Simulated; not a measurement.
## Isomers

Structures of C2H2S2, closed shell, relaxed at PBE0-D4/def2-TZVP (vibrations not checked; lower isomers may exist, and structures with a doubtful reference or unclear bonds are left out). Computed with an electronic-structure code (basis: def2-TZVPP); correlated methods freeze the cores. B3LYP uses VWN-RPA correlation.

(1) Rank them by CCSD(T) energy, lowest first, and give each one's height above the lowest. Links in brackets join atoms within 1.22 times the sum of their covalent radii (1.1 for two metals). (To be estimated.)
A.
C₂H₂S₂ (C#CSS)
```
6
angstrom
C 1.7102 0.5557 -0.0446
C 0.7561 -0.1058 0.2786
S -0.5137 -1.0541 0.8256
S -1.9615 -0.8194 -0.6136
H 2.5509 1.1384 -0.3393
H -2.5420 0.2852 -0.1067
```
B.
C₂H₂S₂ ([C][C][SH][SH])
```
6
angstrom
C 1.8730 0.4355 0.0309
C 0.8361 -0.1986 0.3551
S -0.5540 -0.7371 0.9793
S -2.0736 -0.9926 -0.4885
H -0.3903 -2.0847 1.0652
H -2.6590 0.1678 -0.1476
```
C.
C₂H₂S₂ (S=C1CS1)
```
6
angstrom
S 0.0743 1.6979 -0.1762
C -0.0342 0.1276 0.0745
C 0.3558 -0.9846 0.9307
S -0.7071 -1.3367 -0.5226
H -0.1212 -1.0809 1.9016
H 1.3771 -1.3491 0.8708
```
D.
C₂H₂S₂ ([CH2][C][S][S])
```
6
angstrom
C 1.7638 0.5579 0.3371
C 0.7713 -0.2724 0.2469
S -0.3747 -1.3583 0.1698
S -2.0944 -0.6857 -0.4318
H 2.4283 0.7367 -0.5055
H 1.9571 1.1086 1.2551
```

(2) Do PBE-D4, r2SCAN-D4, PBE0-D4, B3LYP-D4, wB97M-V, HF, MP2 give the same order? (A judgement: the text doesn't fix the answer.)

T1 diagnostic: at most 0.025. The restricted Hartree–Fock reference is unstable towards an unrestricted one at one or more of these structures.

For scale, one of the runs: CCSD(T)/def2-TZVPP, 174 basis functions, launched by `dft run in.yaml --threads 2 --pin off --events-out ev --progress --plain --max-ram 4352MiB`. Hardware: 2 CPU threads of an Arm Neoverse V1, shared host. Wall time 46 s; peak host memory 1.4 GiB.

## Answers

(1) The calculation gives: C (0.000 eV), A (0.752 eV), D (1.017 eV), B (3.988 eV). Heights count from the lowest.

(2) Computed: Lowest first: PBE-D4 C < D < A < B; r2SCAN-D4 C < D < A < B. The others agree with CCSD(T).
